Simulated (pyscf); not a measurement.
Cl–GeH: [singlet] + hydrogen (H₂) → Cl–GeH₃, an insertion (singlet surface; H–H broken, Ge–H, Ge–H formed). PySCF, gas phase, ωB97X-D3(BJ)/def2-SVP geometries. Energies in eV from the separated reactants.

GFN2-xTB: tblite. 

Task: Quick GFN2-xTB single points give ΔE‡ = 1.59 eV and ΔE = -0.50 eV. What does ωB97M-D3(BJ)/def2-TZVP give, and how far is the quick result from it?

Result: ωB97M-D3(BJ)/def2-TZVP gives ΔE‡ = 1.30 eV and ΔE = -1.28 eV. GFN2-xTB lies 0.28 eV over it in the barrier and 0.78 eV over it in the reaction energy, so on this step it does not hold to within 0.13 eV. ωB97M-D3(BJ)/def2-TZVP has limits of its own. The same reactants can also swap a hydrogen atom between Ge and H₂, which gives back the same two species, over a lower barrier (+0.67 eV at ωB97M-D3(BJ)/def2-TZVP, against +1.30 eV here). One saddle was located; it need not be the lowest between these sides. In the def2 sets elements up to Kr have no core potential.
